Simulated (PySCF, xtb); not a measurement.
One start, two levels: [hydrogen isocyanide]+ (intended: bonds C1–N2, N2–H3), all coordinates scaled by 1.25.

```xyz
3

C     -0.2937     1.0415    -0.8579
N      0.0142    -0.0504     0.0415
H      0.2795    -0.9912     0.8164
```
Charge +1, spin multiplicity 2.

With GFN2-xTB (xtb 6.7.1) the first stationary point (minimum) lies 93.9 kcal/mol below the start; the intended bonds are there; point group C∞v.

Problem. What does PBE0-D3(BJ)/def2-SVP, unrestricted, density fitting (PySCF) give from the same start?

Solution. The same connectivity: the first stationary point (minimum) lies 77.8 kcal/mol below the start; the intended bonds are there; point group C∞v.
Bond lengths (Å): C1–N2 1.139, N2–H3 1.029; angles (°): C1–N2–H3 180.0. GFN2-xTB: This xTB method has no spin polarisation; the multiplicity only sets the occupations.
PBE0-D3(BJ): <S²> = 0.79. Bonds are judged by distance (1.2 times the sum of covalent radii, 1.32 for bridging hydrogen, 1.5 where pieces are held stiffly; atoms across a flat four-ring of two O, N, S or halogen bridges, and doubly bridged s-block atoms, are not joined).
